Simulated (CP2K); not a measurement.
# PM6 run of C2H2FO− (SMILES [O-]/C=C/F)

What is the energy change on altering one bond length of C2H2FO− at PM6? 

Program for the calculation: CP2K 2026.2.

3 further runs of the same task are left out: 3 set aside as unsound or not needed.

### 1 The system as given

C2H2FO−: 6 atoms, total charge -1, spin state singlet. As SMILES, `[O-]/C=C/F`. The coordinates come from a GFN2-xTB relaxation.

Bond lengths: O1–C2 1.263 Å, C2–C3 1.348 Å, C3–F4 1.411 Å, C2–H5 1.124 Å, C3–H6 1.078 Å. Angles: O1–C2–C3 127.9°, C2–C3–F4 120.6°, O1–C2–H5 118.4°, C3–C2–H5 113.7°, C2–C3–H6 128.2°, F4–C3–H6 111.2°.

### 2 Energy and forces at PM6

molecule.xyz reads:

```xyz
6

O      1.614570     0.814110    -0.198980
C      0.521680     0.220740    -0.417310
C     -0.410830    -0.155180     0.481180
F     -1.585120    -0.815860     0.062440
H      0.258480    -0.042890    -1.477920
H     -0.398770    -0.020930     1.550600
```

mol.inp reads:

```
&GLOBAL
   PROJECT mol
   RUN_TYPE ENERGY_FORCE
   PRINT_LEVEL MEDIUM
&END GLOBAL
&FORCE_EVAL
   METHOD QS
   &DFT
      CHARGE -1
      MULTIPLICITY 1
      &QS
         METHOD PM6
         EPS_DEFAULT 1.0E-10
         &SE
            &COULOMB
               CUTOFF [angstrom] 50
               RC_RANGE [angstrom] 0
            &END COULOMB
            &EXCHANGE
               CUTOFF [angstrom] 50
               RC_RANGE [angstrom] 0
            &END EXCHANGE
         &END SE
      &END QS
      ! no periodic images
      &POISSON
         PERIODIC NONE
         POISSON_SOLVER ANALYTIC
      &END POISSON
      ! SCF settings
      &SCF
         SCF_GUESS ATOMIC
         EPS_SCF 1.0E-06
         MAX_SCF 100
         ADDED_MOS 2
         &DIAGONALIZATION
            ALGORITHM STANDARD
         &END DIAGONALIZATION
         &MIXING
            METHOD DIRECT_P_MIXING
            ALPHA 0.4
         &END MIXING
      &END SCF
      ! extra output
      &PRINT
         &MOMENTS
            PERIODIC F
            REFERENCE COM
            MAX_MOMENT 1
         &END MOMENTS
         &MO ON
            ENERGIES T
            OCCUPATION_NUMBERS T
            NDIGITS 6
            &EACH
               QS_SCF 0
            &END EACH
            ADD_LAST NUMERIC
         &END MO
         &HIRSHFELD OFF
         &END HIRSHFELD
      &END PRINT
   &END DFT
   &SUBSYS
      &CELL
         ABC [angstrom] 13.2 11.6 13
         PERIODIC NONE
      &END CELL
      &TOPOLOGY
         COORD_FILE_NAME molecule.xyz
         COORD_FILE_FORMAT XYZ
         &CENTER_COORDINATES
         &END CENTER_COORDINATES
      &END TOPOLOGY
   &END SUBSYS
   &PRINT
      &FORCES ON
      &END FORCES
   &END PRINT
&END FORCE_EVAL
```

On the command line:

```bash
$ OMP_NUM_THREADS=1 cp2k.psmp mol.inp > mol.out
```

The program printed:

```text
CP2K| version string:                                       CP2K version 2026.2
[...]
 GLOBAL| Method name                                                        CP2K
[...]
 GLOBAL| Run type                                                   ENERGY_FORCE
[...]
                             - Atoms:                                          6
[...]
                             - Spherical basis functions:                     18
[...]
 Number of electrons:                                                         24
[...]
     1 P_Mix/Diag. 0.40E+00    0.0     0.76257270       -33.6570243301 -3.37E+01
[...]
    18 DIIS/Diag.  0.12E-06    0.0     0.00000028       -38.0397529175 -1.75E-11
  *** SCF run converged in    18 steps ***
  Core-core repulsion energy [eV]:                           1310.64457595220824
  Core Hamiltonian energy [eV]:                             -1760.60116627739194
  Two-electron integral energy [eV]:                        -1170.31545624548926
  Electronic energy [eV]:                                   -2345.75889440013634
  Total energy [eV]:                                        -1035.11431844792855
  Atomic reference energy [eV]:                              1030.92344347676794
  Heat of formation [kcal/mol]:                               -96.64388038703122
[...]
 SE_DIPOLE| Moment [Debye]          3.08032600       1.64675742       0.38707421
 SE_DIPOLE| Derivative [a.u.]       0.00000000       0.00000000       0.00000000
 ENERGY| Total FORCE_EVAL ( QS ) energy [hartree]            -38.039752917547148
 FORCES| Atomic forces [hartree/bohr]
 FORCES|   Atom     x               y               z               |f|
 FORCES|      1 -1.60521525E-03 -8.21410395E-04  5.68017274E-05   1.80406692E-03
 FORCES|      2  2.69082011E-03 -2.08165300E-03 -2.91748991E-02   2.93725812E-02
 FORCES|      3 -4.20655594E-02 -1.87603642E-02  2.62014415E-02   5.29903585E-02
 FORCES|      4  3.49484087E-02  1.92825698E-02  9.15001533E-03   4.09503547E-02
 FORCES|      5  8.84197415E-03  4.87017942E-03  2.46902768E-03   1.03920764E-02
 FORCES|      6 -2.81042829E-03 -2.48932167E-03 -8.70238715E-03   9.47769865E-03
 FORCES| Sum     5.96744876E-16  6.52256027E-16 -3.05311332E-16
 FORCES| Total atomic force                                       9.35284652E-16
[...]
```

Run time: 0.88 s. Hardware: 1 thread of Intel Xeon 6975P-C (Granite Rapids), shared host; peak memory 0.18 GiB.

### 3 The distorted shape at the same level

Changes to molecule.xyz since step 2:

```diff
@@ -2,3 +2,3 @@
 
-O      1.614570     0.814110    -0.198980
+O      1.997070     1.021783    -0.122567
 C      0.521680     0.220740    -0.417310
```

molecule.inp reads:

```
&GLOBAL
    PROJECT_NAME molecule
    RUN_TYPE ENERGY_FORCE
    PRINT_LEVEL MEDIUM
&END GLOBAL

&FORCE_EVAL
    METHOD Quickstep
    &DFT
        CHARGE -1
        MULTIPLICITY 1
        &QS
            METHOD PM6
            EPS_DEFAULT 1.0E-10
            &SE
                &COULOMB
                    CUTOFF [angstrom] 50
                    RC_RANGE [angstrom] 0
                &END COULOMB
                &EXCHANGE
                    CUTOFF [angstrom] 50
                    RC_RANGE [angstrom] 0
                &END EXCHANGE
            &END SE
        &END QS
        &POISSON
            PERIODIC NONE
            POISSON_SOLVER ANALYTIC
        &END POISSON
        &SCF
            SCF_GUESS ATOMIC
            EPS_SCF 1.0E-06
            MAX_SCF 100
            ADDED_MOS 2
            &DIAGONALIZATION
                ALGORITHM STANDARD
            &END DIAGONALIZATION
            &MIXING
                METHOD DIRECT_P_MIXING
                ALPHA 0.4
            &END MIXING
        &END SCF
        &PRINT
            &MOMENTS
                PERIODIC F
                REFERENCE COM
                MAX_MOMENT 1
            &END MOMENTS
            &MO ON
                ENERGIES T
                OCCUPATION_NUMBERS T
                NDIGITS 6
                &EACH
                    QS_SCF 0
                &END EACH
                ADD_LAST NUMERIC
            &END MO
            &HIRSHFELD OFF
            &END HIRSHFELD
        &END PRINT
    &END DFT
    &SUBSYS
        &CELL
            ABC [angstrom] 13.6 11.8 13
            PERIODIC NONE
        &END CELL
        &TOPOLOGY
            COORD_FILE_NAME molecule.xyz
            COORD_FILE_FORMAT XYZ
            &CENTER_COORDINATES
            &END CENTER_COORDINATES
        &END TOPOLOGY
    &END SUBSYS
    &PRINT
        &FORCES ON
        &END FORCES
    &END PRINT
&END FORCE_EVAL
```

On the command line:

```bash
$ OMP_NUM_THREADS=1 cp2k.psmp -i molecule.inp > molecule.out 2>&1
```

The program printed:

```text
CP2K| version string:                                       CP2K version 2026.2
[...]
 GLOBAL| Method name                                                        CP2K
[...]
 GLOBAL| Run type                                                   ENERGY_FORCE
[...]
                             - Atoms:                                          6
[...]
                             - Spherical basis functions:                     18
[...]
 Number of electrons:                                                         24
[...]
     1 P_Mix/Diag. 0.40E+00    0.0     0.76342038       -33.9355123182 -3.39E+01
[...]
    19 DIIS/Diag.  0.95E-07    0.0     0.00000021       -37.9230607300 -2.03E-11
  *** SCF run converged in    19 steps ***
  Core-core repulsion energy [eV]:                           1229.73494043973642
  Core Hamiltonian energy [eV]:                             -1757.12395766346071
  Two-electron integral energy [eV]:                        -1009.09989063307194
  Electronic energy [eV]:                                   -2261.67390297999646
  Total energy [eV]:                                        -1031.93896254026026
  Atomic reference energy [eV]:                              1030.92344347676794
  Heat of formation [kcal/mol]:                               -23.41842779330645
[...]
 SE_DIPOLE| Moment [Debye]          6.04721975       3.15647860       0.14195802
 SE_DIPOLE| Derivative [a.u.]       0.00000000       0.00000000       0.00000000
 ENERGY| Total FORCE_EVAL ( QS ) energy [hartree]            -37.923060730027082
 FORCES| Atomic forces [hartree/bohr]
 FORCES|   Atom     x               y               z               |f|
 FORCES|      1 -1.61355340E-01 -8.72445922E-02 -2.93014357E-02   1.85757204E-01
 FORCES|      2  9.98480843E-02  5.28734877E-02  8.53372634E-03   1.13305208E-01
 FORCES|      3  1.19474124E-03  9.17391950E-04  3.26288018E-03   3.59380045E-03
 FORCES|      4  3.68945425E-02  2.02092116E-02  8.40480317E-03   4.28982542E-02
 FORCES|      5  2.64991658E-02  1.54507788E-02  1.43073996E-02   3.38472161E-02
 FORCES|      6 -3.08119406E-03 -2.20627784E-03 -5.20737360E-03   6.44035391E-03
 FORCES| Sum    -3.88578059E-16  9.71445147E-17  0.00000000E+00
 FORCES| Total atomic force                                       4.00537095E-16
[...]
```

Run time: 0.86 s. Hardware: 1 thread of Intel Xeon 6975P-C (Granite Rapids), shared host; peak memory 0.19 GiB.

### 4 What came out

Level: PM6.

```
                                                         quantity           value
                                        first shape: total energy    -38.03975 Eh
                                         first shape: HOMO energy        -3.01 eV
                                         first shape: LUMO energy         7.27 eV
                                       first shape: HOMO–LUMO gap        10.28 eV
           first shape: heat of formation at this unrelaxed shape  -96.6 kcal/mol
                            first shape: largest force on an atom      2.725 eV/Å
                                    distorted shape: total energy    -37.92306 Eh
                                     distorted shape: HOMO energy        -3.01 eV
                                     distorted shape: LUMO energy         6.06 eV
                                   distorted shape: HOMO–LUMO gap         9.07 eV
       distorted shape: heat of formation at this unrelaxed shape  -23.4 kcal/mol
                        distorted shape: largest force on an atom      9.552 eV/Å
energy change with the O1–C2 bond stretched from 1.263 to 1.704 Å        3.175 eV
```

With the O1–C2 bond stretched from 1.263 to 1.704 Å the energy rises by 3.18 eV (73 kcal/mol). The first shape isn't relaxed at this level, so the change isn't measured from a minimum. The largest force (first shape) is 2.72 eV/Å: the shape isn't a stationary point for this species at this level.
